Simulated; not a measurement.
MgSc2: from a trial structure to a relaxed crystal

The calculation used DFT PBE, scalar-relativistic, plane waves, PAW. Cutoff 420 eV, Γ-centred k mesh, Gaussian smearing, no spin polarisation in the final step.

This is the end of a relaxation of cell and atoms.

```xyz
3
Lattice="-1.6300 1.6300 6.7985 1.6300 -1.6300 6.7985 1.6300 1.6300 -6.7985" Properties=species:S:1:pos:R:3 pbc="T T T"
Mg    0.0000    0.0000    0.0000
Sc    0.0000    0.0000    9.0719
Sc    0.0000    0.0000    4.5252
```

The zero of energy is the elements' standard structures at the same level; no fitted shifts are applied.

(1) What space group does it have?

(2) What is its formation energy per atom?

(3) Is it a metal?

## Answers

(1) I4/mmm (No. 139). Conventional cell: a = 3.260 Å, c = 13.597 Å. Mg is coordinated by 8 Sc at 3.24 Å and 4 Mg at 3.26 Å; Sc is coordinated by 8 Sc at 3.22–3.26 Å and 4 Mg at 3.24 Å.

(2) -0.02 eV/atom.

(3) Yes, bands cross the Fermi level on the 20×20×20 mesh.

The final run used a 20×20×20 mesh on its 3-atom cell and 0.10 eV smearing. The k mesh leaves about 4 meV/atom of noise in metals. The cell came from a trial start, so MgSc2 may not exist in this structure.

Cost: 3 runs of about 6.6 core-minutes in all, on Arm Neoverse V2 (shared hosts).